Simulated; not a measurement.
`C=C=CN=C` and `C=C=CCF` differ in one atom or group.

PBE0-D4/def2-TZVP geometries, multiplicity 1. Each molecule was computed in one conformer, which needn't be the lowest.

| property | `C=C=CN=C` |
| --- | --- |
| LUMO energy (PBE/def2-TZVPP) / eV | -2.09 |
| size of the dipole moment (B3LYP/def2-TZVPP) / D | 1.31 |
| HOMO–LUMO gap (B3LYP/def2-TZVPP) / eV | 5.63 |
| ideal-gas entropy at 298 K and 1 bar (rigid rotor, harmonic PBE0-D4/def2-TZVP) / J/(mol·K) | 304 |
| size of the dipole moment (PBE/def2-TZVPP) / D | 1.22 |
| size of the dipole moment (ωB97M-V/def2-TZVPP) / D | 1.34 |

(1) Give the same properties after the change, and the shifts. (Best estimate.)

Answers

(1) The program gave:
```csv
property,`C=C=CCF`,shift
LUMO energy (PBE/def2-TZVPP) / eV,-1.07,1.02
size of the dipole moment (B3LYP/def2-TZVPP) / D,1.92,0.61
HOMO–LUMO gap (B3LYP/def2-TZVPP) / eV,7.36,1.73
"ideal-gas entropy at 298 K and 1 bar (rigid rotor, harmonic PBE0-D4/def2-TZVP) / J/(mol·K)",311,7
size of the dipole moment (PBE/def2-TZVPP) / D,1.78,0.56
size of the dipole moment (ωB97M-V/def2-TZVPP) / D,1.93,0.59
```

With PBE0 the HOMO falls by 0.71 eV and the LUMO rises by 1.06 eV, so the gap widens by about 1.77 eV. PBE moves the HOMO by -0.56 eV and ωB97M-V by -0.85 eV. Dipoles are sizes alone; their direction can turn.

B3LYP here is the variant with VWN-RPA as its local correlation; programs differ in this.

Positive LUMOs are unbound, so they and the gaps depend on the basis.

Wall-clock times of runs on species here (10 atoms): PBE0-D4/def2-TZVPP single point (2 runs), 2 to 3 s each; B97M-V/def2-TZVPP single point (2 runs), 7 to 9.5 s each; wB97M-V/def2-TZVPP single point (2 runs), 8 to 13 s each; PBE0-D4/def2-TZVP relaxation (2 runs), 32 to 33 s each; PBE0-D4/def2-TZVP vibrational analysis (2 runs), 1.7 to 2.7 min each. They ran on 2 to 4 threads of Arm Neoverse V2 (where recorded). Some hosts were shared, and the program was a development build.
